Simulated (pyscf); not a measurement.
Single points on ωB97X-D3(BJ)/def2-SVP structures (PySCF, gas phase).

Task: PBE/def2-TZVP puts the barrier of HO–SiH₂–O–Ga(OH)–F + H₂ → HO–SiH₃ + HO–Ga(OH)–F (multi-bond step; singlet surface; Ga–O, H–H, O–Si broken, H–O, Ga–O, H–Si formed) at 1.37 eV and the reaction energy at +1.07 eV, from the separated reactants. What do B3LYP-D3(BJ)/def2-TZVP, M06-2X/def2-TZVP, ωB97M-D3(BJ)/def2-TZVP give on the same structures?

Result: B3LYP-D3(BJ): ΔE‡ = 1.59 eV, ΔE = +1.20 eV; M06-2X: ΔE‡ = 1.62 eV, ΔE = +1.46 eV; ωB97M-D3(BJ): ΔE‡ = 1.57 eV, ΔE = +1.23 eV. PBE's barrier lies under all of them, by 0.20 to 0.25 eV. Its reaction energy lies under all of them, by 0.13 to 0.40 eV. On the reactant side the descent ends in an adduct with a Ga–O, Ga–Si contact, 0.05 eV under the separated species and 1.64 eV under the saddle at ωB97X-D3(BJ)/def2-TZVP. On the product side the descent ends in an adduct with a Ga–O, O–Si contact, 0.94 eV under the separated species and 1.14 eV under the saddle at ωB97X-D3(BJ)/def2-TZVP. What is counted as formed (Ga–O) is already present as a longer, dative contact within HO–SiH₂–O–Ga(OH)–F, before H₂ arrives. What is counted as broken (Ga–O, O–Si) persists as a longer contact in the product adduct; parting that adduct is a step of its own. At the saddle there is also a short H–Si contact that neither side keeps. HO–SiH₂–O–Ga(OH)–F is closed to a four-membered ring by a dative Ga–O contact from the OH on Si; Ga and Si come close across the ring but are not bonded. One saddle was located; it need not be the lowest between these sides. Elements up to Kr have no core potential and no relativistic terms here.
